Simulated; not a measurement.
`CCCCOC` + H₂O → `COCCO` + `CC`  (formal hydrolysis of a C–C bond)

Gas-phase electronic energies from the program, PBE0-D4/def2-TZVP geometries. CCSD(T)/CBS adds triple-zeta CCSD(T) − MP2 to the extrapolated MP2 energy (def2 sets, frozen cores). This one scheme is used for every species. One conformer a species, not always the lowest.

```json
{"species": "`CCCCOC`", "CCSD(T)/def2-TZVPP energy (Eh)": "-272.50648"}
{"species": "H₂O", "CCSD(T)/def2-TZVPP energy (Eh)": "-76.33701"}
{"species": "`COCCO`", "CCSD(T)/def2-TZVPP energy (Eh)": "-269.15323"}
{"species": "`CC`", "CCSD(T)/def2-TZVPP energy (Eh)": "-79.67544"}
```

Question: Work out ΔE.

Answer: ΔE = (-269.15323) + (-79.67544) − (-272.50648) − (-76.33701) = 0.01482 Eh = +9.3 kcal/mol. CCSD(T)/CBS gives +10.4 kcal/mol.

Largest T1 diagnostic among the species: 0.010.

The D4 term adds +1.4 kcal/mol with B3LYP and +0.9 kcal/mol with PBE0; it sums over pairs of atoms, weighted by their polarisabilities, and B3LYP, whose exchange is more repulsive, gets the larger term. From PBE to PBE0 (25 % exact exchange), in def2-TZVPP and without D4, ΔE moves by +0.8 kcal/mol.

B3LYP here is the variant with VWN-RPA as its local correlation; programs differ in this.

Wall times of runs on species here (3 to 18 atoms): PBE0-D4/def2-TZVPP single point (4 runs), 0.2 to 4.7 s each on 2 threads, plus one NVIDIA H100 GPU for one of the runs; PBE0-D4/def2-TZVP vibrational analysis (2 runs), 0.8 to 20 s each on 2 threads. The processor was AMD EPYC 7R13 (where recorded). Some hosts and some GPUs were shared with other jobs. The program was a development build.
